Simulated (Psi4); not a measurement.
**UMP2/def2-TZVPPD run of CH (SMILES [CH])**

What is the vertical doublet–quartet gap of CH at UMP2/def2-TZVPPD? 

The results are computed with Psi4 1.11.

8 further runs of the same task are left out: 7 that didn't finish, 1 set aside as unsound or not needed.

## Step 1: The system as given

CH has 2 atoms, charge 0, and is taken as a doublet. SMILES: `[CH]`. Geometry: relaxed at PBE0-D4/def2-TZVP.

Bond lengths: C1–H2 1.122 Å.

## Step 2: A single-point energy at UMP2/def2-TZVPPD

Input file ch.in:

```
memory 2200 mb

molecule {
  0 2
  C
  H 1 r2

  r2 = 1.12246
  units angstrom
  symmetry c1
}

set {
  reference uhf
  puream true
  e_convergence 1e-09
  d_convergence 1e-08
  scf_type pk
  num_frozen_docc 1
  mp2_type conv
  maxiter 100
}

energy('mp2/def2-TZVPPD')
print_variables()
```

Launch:

```sh
$ psi4 -i ch.in -o ch.out -n 1
```

ch.out, shortened:

```text
[...]
  Running in c1 symmetry.
[...]
  Nuclear repulsion =    2.828664953780091
[...]
  Multiplicity = 2
[...]
  Nalpha       = 4
  Nbeta        = 3
[...]
    Number of basis functions: 54
[...]
   @UHF iter   1:   -38.26950430209783   -8.00297e-01   2.27240e-03 ADIIS/DIIS
[...]
   @UHF iter  11:   -38.28268516129150   -1.78204e-11   9.06542e-09 DIIS
[...]
   @S^2 Observed:                7.596197160E-01
[...]
    Orbital Energies [Eh]
    ---------------------
    Alpha Occupied:
       1A    -11.326698     2A     -0.878672     3A     -0.472773
       4A     -0.425439
    Alpha Virtual:
       5A      0.031435     6A      0.079463     7A      0.168564
       8A      0.241389     9A      0.257375    10A      0.267077
      11A      0.281538    12A      0.281680    13A      0.302719
      14A      0.320757    15A      0.358049    16A      0.457658
      17A      0.479447    18A      0.492877    19A      0.518893
      20A      0.823125    21A      0.915700    22A      0.930305
      23A      1.005837    24A      1.006761    25A      1.141986
[...]
  @UHF Final Energy:   -38.28268516129150
   => Energetics <=
    Nuclear Repulsion Energy =              2.8286649537800912
    One-Electron Energy =                 -56.5968634252142948
    Two-Electron Energy =                  15.4855133101427125
    Total Energy =                        -38.2826851612914894
  UHF NO Occupations:
  HONO-2 :    2  A 1.9994764
  HONO-1 :    3  A 1.9957057
[...]
 Multipole Moments:
 ------------------------------------------------------------------------------------
     Multipole            Electronic (a.u.)      Nuclear  (a.u.)        Total (a.u.)
 ------------------------------------------------------------------------------------
 L = 1.  Multiply by 2.5417464519 to convert [e a0] to [Debye]
 Dipole X            :          0.0000000            0.0000000            0.0000000
 Dipole Y            :         -0.0000000            0.0000000           -0.0000000
 Dipole Z            :         -0.3492692            0.9707437            0.6214745
 Magnitude           :                                                    0.6214745
[...]
	SCS-MP2 Total Energy (a.u.)        :   -38.39103329372249
	SOS-MP2 Total Energy (a.u.)        :   -38.38615229553577
	SCSN-MP2 Total Energy (a.u.)       :   -38.30845683171737
[...]
	SOS-PI-MP2 Total Energy (a.u.)     :   -38.40339681790982
[...]
	MP2 Total Energy (a.u.)            :   -38.38355076772189
[...]
```

It took 6 s on 1 thread of Intel Xeon at 2.50GHz (Skylake/Cascade Lake), shared host; peak memory 0.23 GiB.

## Step 3: The quartet, same level

Input file ch.xyz:

```xyz
2
CH
C      0.000000     0.000000    -0.004060
H      0.000000     0.000000     1.118400
```

Input file job.py:

```python
import psi4

psi4.set_memory('2200 MB')
psi4.set_num_threads(1)
psi4.set_output_file('ch.out', False)

with open('ch.xyz') as f:
    atoms = ''.join(f.readlines()[2:])
geom = psi4.geometry('0 4\n' + atoms + 'symmetry c1\nno_reorient\nno_com')

options = {'basis': 'def2-TZVPPD', 'reference': 'uhf', 'puream': True, 'e_convergence': 1e-09, 'd_convergence': 1e-08, 'scf_type': 'pk', 'num_frozen_docc': 1, 'mp2_type': 'conv', 'maxiter': 100}
psi4.set_options(options)

e_tot, wfn = psi4.energy("mp2", return_wfn=True)
print(f'mp2 energy: {e_tot:.10f} Eh')
```

Launch:

```sh
$ python job.py
```

ch.out, shortened:

```text
[...]
  Running in c1 symmetry.
[...]
  Nuclear repulsion =    2.828664953780090
[...]
  Multiplicity = 4
[...]
  Nalpha       = 5
  Nbeta        = 2
[...]
    Number of basis functions: 54
[...]
   @UHF iter   1:   -38.26907814764294   -7.99870e-01   2.31792e-03 ADIIS/DIIS
[...]
   @UHF iter  11:   -38.28879840655358   -1.73586e-11   8.77645e-09 DIIS
[...]
   @S^2 Observed:                3.754255342E+00
[...]
    Orbital Energies [Eh]
    ---------------------
    Alpha Occupied:
       1A    -11.302095     2A     -0.938565     3A     -0.562947
       4A     -0.435764     5A     -0.435764
    Alpha Virtual:
       6A      0.078554     7A      0.163125     8A      0.244054
       9A      0.244054    10A      0.246071    11A      0.280888
      12A      0.280888    13A      0.285943    14A      0.285943
      15A      0.349763    16A      0.458163    17A      0.458163
      18A      0.461867    19A      0.523414    20A      0.815314
      21A      0.903358    22A      0.903358    23A      0.985624
      24A      0.985624    25A      1.103198    26A      1.265937
[...]
  @UHF Final Energy:   -38.28879840655358
   => Energetics <=
    Nuclear Repulsion Energy =              2.8286649537800899
    One-Electron Energy =                 -56.6547319061306638
    Two-Electron Energy =                  15.5372685457969908
    Total Energy =                        -38.2887984065535818
  UHF NO Occupations:
  HONO-2 :    3  A 1.0000000
  HONO-1 :    4  A 1.0000000
[...]
 Multipole Moments:
 ------------------------------------------------------------------------------------
     Multipole            Electronic (a.u.)      Nuclear  (a.u.)        Total (a.u.)
 ------------------------------------------------------------------------------------
 L = 1.  Multiply by 2.5417464519 to convert [e a0] to [Debye]
 Dipole X            :          0.0000000            0.0000000            0.0000000
 Dipole Y            :         -0.0000000            0.0000000           -0.0000000
 Dipole Z            :         -1.8374110            2.0674360            0.2300250
 Magnitude           :                                                    0.2300250
[...]
	SCS-MP2 Total Energy (a.u.)        :   -38.36070458742719
	SOS-MP2 Total Energy (a.u.)        :   -38.35213077052641
	SCSN-MP2 Total Energy (a.u.)       :   -38.33406815978972
[...]
	SOS-PI-MP2 Total Energy (a.u.)     :   -38.36268616452188
[...]
	MP2 Total Energy (a.u.)            :   -38.36729682723329
[...]
```

On the terminal:

```text
mp2 energy: -38.3672968272 Eh
```

Wall time 5.7 s (1 thread of Intel Xeon at 2.50GHz (Skylake/Cascade Lake), shared host); peak memory 0.23 GiB.

## Step 4: Summary of results

At UMP2/def2-TZVPPD, 1 core orbital frozen:

| quantity | value |
| --- | --- |
| doublet: total energy | -38.38355 Eh |
| doublet: HOMO energy (Hartree–Fock orbitals) (highest over α and β) | -11.58 eV |
| doublet: LUMO energy (Hartree–Fock orbitals) (lowest over α and β) | 0.86 eV |
| doublet: correlation energy (1 core orbital frozen) | -100.9 mEh |
| doublet: ⟨S²⟩ of the reference determinant | 0.760 |
| quartet: total energy | -38.36730 Eh |
| quartet: HOMO energy (Hartree–Fock orbitals) (highest over α and β) | -11.86 eV |
| quartet: LUMO energy (Hartree–Fock orbitals) (lowest over α and β) | 0.93 eV |
| quartet: correlation energy (1 core orbital frozen) | -78.5 mEh |
| quartet: ⟨S²⟩ of the reference determinant | 3.754 |
| vertical energy of the quartet above the doublet | 0.442 eV |

What this shows: At this shape the quartet lies 0.44 eV (10.2 kcal/mol) above the doublet.
